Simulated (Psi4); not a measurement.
**C4H10S (isobutyl mercaptan) at M06-L/6-31G(d) (spherical functions)**

What is the vertical ionisation energy of C4H10S (isobutyl mercaptan) at M06-L/6-31G* (spherical functions)? 

Program for the calculation: Psi4 1.11.

2 further runs of the same task are left out: 2 set aside as unsound or not needed.

## (1) The molecule

The species is C4H10S (15 atoms), meant as a singlet with charge 0. SMILES: `CC(C)CS`. Geometry: relaxed at PBE0-D4/def2-TZVP. This is one conformer, not always the lowest.

Bond lengths: C1–C2 1.522 Å, C2–C3 1.522 Å, C2–C4 1.524 Å, C4–S5 1.818 Å, C1–H6 1.092 Å, C1–H7 1.095 Å, C1–H8 1.092 Å, C2–H9 1.097 Å, C3–H10 1.093 Å, C3–H11 1.095 Å, C3–H12 1.092 Å, C4–H13 1.091 Å, C4–H14 1.094 Å, S5–H15 1.341 Å. Some angles: C1–C2–C3 110.9°, C1–C2–C4 112.1°, C3–C2–C4 109.4°, C2–C4–S5 110.7°, C1–C2–H9 108.5°, C3–C2–H9 108.3°, C4–C2–H9 107.6°, C2–C1–H6 112.0°, C2–C1–H7 110.5°, C2–C1–H8 110.7°.

## (2) Energy and gradient at M06-L/6-31G(d) (spherical functions)

Input file c4h10s.inp:

```
memory 1.6 GB

molecule mol {
  C     -1.99555079    -1.27462027     1.65917954
  C      0.43898338    -0.04289678     0.75154408
  C      2.38842485    -2.03202250     0.03004665
  C     -0.00415740     1.71681618    -1.48381295
  S     -2.03788065     4.33635454    -0.58373640
  H     -3.39961730     0.12207631     2.23724676
  H     -2.83326638    -2.42092814     0.15457960
  H     -1.63045570    -2.51446958     3.26903722
  H      1.21509390     1.09660807     2.29998567
  H      4.17157042    -1.17106328    -0.55671332
  H      1.70169838    -3.20006222    -1.53275686
  H      2.78167686    -3.28661168     1.62176296
  H      1.79731852     2.47780889    -2.13935895
  H     -0.87928957     0.66990791    -3.03584502
  H     -1.85382133     5.61739988    -2.76353548
  units bohr
  symmetry c1
  no_reorient
  no_com
}

set basis 6-31G*
set puream true
set e_convergence 1e-09
set d_convergence 1e-08
set scf_type pk
set dft_radial_points 99
set dft_spherical_points 590

energy_value, wavefunction = gradient('m06-l', return_wfn=True)
oeprop(wavefunction, 'MAYER_INDICES', 'DIPOLE', 'QUADRUPOLE', title='M06-L')
```

Started as:

```
$ psi4 c4h10s.inp c4h10s.out -n 1
```

c4h10s.out (excerpt; [...] marks lines left out):

```text
[...]
  Running in c1 symmetry.
[...]
  Nuclear repulsion =  235.629546130053114
[...]
  Multiplicity = 1
[...]
  Nalpha       = 25
  Nbeta        = 25
[...]
    Number of basis functions: 94
[...]
   @RKS iter   1:  -556.18134719871671   -2.11259e-01   8.92585e-03 ADIIS/DIIS
[...]
   @RKS iter  12:  -556.58057348328020   -5.00222e-12   9.14440e-09 DIIS
[...]
    Orbital Energies [Eh]
    ---------------------
    Doubly Occupied:
       1A    -88.513423     2A    -10.083758     3A    -10.069150
       4A    -10.049235     5A    -10.043779     6A     -7.879875
       7A     -5.792485     8A     -5.788201     9A     -5.779630
      10A     -0.791093    11A     -0.716903    12A     -0.653275
      13A     -0.612633    14A     -0.529047    15A     -0.437150
      16A     -0.425030    17A     -0.402351    18A     -0.375511
      19A     -0.356530    20A     -0.346905    21A     -0.320327
      22A     -0.306914    23A     -0.301338    24A     -0.289341
      25A     -0.205779
[...]
  @RKS Final Energy:  -556.58057348328020
   => Energetics <=
    Nuclear Repulsion Energy =            235.6295461300531144
    One-Electron Energy =               -1229.4267166963547879
    Two-Electron Energy =                 488.4056139705447777
    DFT Exchange-Correlation Energy =     -51.1890168875233016
    Empirical Dispersion Energy =           0.0000000000000000
    VV10 Nonlocal Energy =                  0.0000000000000000
    Total Energy =                       -556.5805734832802045
[...]
  -Total Gradient:
     Atom            X                  Y                   Z
    ------   -----------------  -----------------  -----------------
       1       -0.002384310096    -0.001039197985     0.000545877493
       2        0.000368005484     0.001497847137     0.000849729752
       3        0.001702761241    -0.001990156315    -0.000805164523
       4       -0.000451976264     0.000788481533    -0.001780403990
       5        0.003568672747    -0.003484300420    -0.002392033671
       6        0.002177799737    -0.001491011261    -0.000881071328
       7        0.001362344485     0.001485292833     0.001617285289
       8        0.000066427535     0.001693324690    -0.001854017391
       9       -0.001153384338    -0.001601837075    -0.002252177059
      10       -0.002342137458    -0.000548379068     0.000888692257
      11        0.000503551454     0.001688246403     0.001937322181
      12       -0.000711533312     0.001804993522    -0.001585358721
[...]
 Multipole Moments:
 ------------------------------------------------------------------------------------
     Multipole            Electronic (a.u.)      Nuclear  (a.u.)        Total (a.u.)
 ------------------------------------------------------------------------------------
 L = 1.  Multiply by 2.5417464519 to convert [e a0] to [Debye]
 Dipole X            :         26.9831873          -26.5689824            0.4142050
 Dipole Y            :        -57.3306161           56.9759986           -0.3546175
 Dipole Z            :          3.6646604           -4.0436359           -0.3789755
 Magnitude           :                                                    0.6640345
 L = 2.  Multiply by 1.3450342976 to convert [e a0^2] to [Debye ang]
 Quadrupole XX       :       -216.7791100          184.9197361          -31.8593739
 Quadrupole XY       :        170.6242700         -169.5519178            1.0723521
[...]
```

Run time: 97 s. Hardware: 1 thread of Intel Xeon Platinum 8375C at 2.90GHz (Ice Lake), shared host; peak memory 0.95 GiB.

## (3) The doublet cation at the same level

Input file job.dat:

```
memory 1.6 GB

molecule {
  1 2
  C     -1.056000    -0.674500     0.878000
  C      0.232300    -0.022700     0.397700
  C      1.263900    -1.075300     0.015900
  C     -0.002200     0.908500    -0.785200
  S     -1.078400     2.294700    -0.308900
  H     -1.799000     0.064600     1.183900
  H     -1.499300    -1.281100     0.081800
  H     -0.862800    -1.330600     1.729900
  H      0.643000     0.580300     1.217100
  H      2.207500    -0.619700    -0.294600
  H      0.900500    -1.693400    -0.811100
  H      1.472000    -1.739200     0.858200
  H      0.951100     1.311200    -1.132100
  H     -0.465300     0.354500    -1.606500
  H     -0.981000     2.972600    -1.462400
  symmetry c1
  no_reorient
  no_com
}

set basis 6-31G*
set reference uks
set puream true
set e_convergence 1e-09
set d_convergence 1e-08
set scf_type pk
set dft_radial_points 99
set dft_spherical_points 590
set maxiter 200

e, wfn = gradient("m06-l", return_wfn=True)
oeprop(wfn, "WIBERG_LOWDIN_INDICES", "DIPOLE", "LOWDIN_CHARGES", title="M06-L")
```

Started as:

```
$ psi4 -n 1 job.dat job.out
```

job.out (excerpt; [...] marks lines left out):

```text
[...]
  Running in c1 symmetry.
[...]
  Nuclear repulsion =  235.629546044364105
[...]
  Multiplicity = 2
[...]
  Nalpha       = 25
  Nbeta        = 24
[...]
    Number of basis functions: 94
[...]
   @UKS iter   1:  -555.86930449434783    1.00784e-01   8.74958e-03 DIIS/ADIIS
[...]
   @UKS iter  16:  -556.24996420226341   -6.82121e-13   4.29392e-09 DIIS
[...]
   @S^2 Observed:                7.542411155E-01
[...]
  @UKS Final Energy:  -556.24996420226341
   => Energetics <=
    Nuclear Repulsion Energy =            235.6295460443641048
    One-Electron Energy =               -1218.2637986724766961
    Two-Electron Energy =                 477.2585963075596283
    DFT Exchange-Correlation Energy =     -50.8743078817104646
    Empirical Dispersion Energy =           0.0000000000000000
    VV10 Nonlocal Energy =                  0.0000000000000000
    Total Energy =                       -556.2499642022634134
[...]
  -Total Gradient:
     Atom            X                  Y                   Z
    ------   -----------------  -----------------  -----------------
       1       -0.005349543645     0.004517755616     0.006288538506
       2        0.003714761009    -0.002076511981    -0.009769578457
       3       -0.002194029016     0.000126462306     0.005831267131
       4        0.002332803231     0.006126902701    -0.019134031129
       5       -0.006289217987     0.009531281051     0.002007684829
       6        0.004804196981    -0.004857667207    -0.003213245085
       7        0.001592568165     0.001776723488     0.000409743725
       8        0.001602959217    -0.000718195791    -0.001227544112
       9       -0.001513301058    -0.001126175771    -0.001803958820
      10       -0.002066930742     0.000069694826    -0.000201777137
      11        0.000492692962     0.001594556422     0.000980461974
      12        0.000764122085    -0.000830436754    -0.001133629856
[...]
```

Wall time 2.8 min (1 thread of Intel Xeon Platinum 8375C at 2.90GHz (Ice Lake), shared host); peak memory 0.95 GiB.

## (4) Outcome

At M06-L/6-31G* (spherical functions):

| quantity | value |
| --- | --- |
| singlet C4H10S: total energy | -556.58057 Eh |
| singlet C4H10S: dipole moment | 1.69 D |
| singlet C4H10S: HOMO energy | -5.60 eV |
| singlet C4H10S: LUMO energy | 0.34 eV |
| singlet C4H10S: HOMO–LUMO gap | 5.94 eV |
| singlet C4H10S: largest force on an atom | 0.284 eV/Å |
| doublet cation: total energy | -556.24996 Eh |
| doublet cation: HOMO energy (highest over α and β) | -12.71 eV |
| doublet cation: LUMO energy (lowest over α and β) | -12.12 eV |
| doublet cation: ⟨S²⟩ | 0.754 |
| doublet cation: largest force on an atom | 1.040 eV/Å |
| vertical ionisation energy (to the doublet cation) | 8.996 eV |

**Reading.** The vertical ionisation energy comes to 9.00 eV (207 kcal/mol). The largest force (singlet C4H10S) is 0.28 eV/Å: the shape isn't a stationary point for this species at this level. −ε(HOMO) before ionisation, 5.60 eV, is 3.40 eV below this ionisation energy.
